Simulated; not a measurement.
Species: HS, SMILES `[SH+]` (charge 1, multiplicity 1: the closed-shell singlet, an excited state; the ground state of SH+ is a triplet).

Task: Give a relaxed geometry from B3LYP-D3(BJ)/def2-TZVP.

Result: The end point of this relaxation, on the singlet surface.
Z-matrix (Å, degrees):
```
S
H 1 1.3709
```
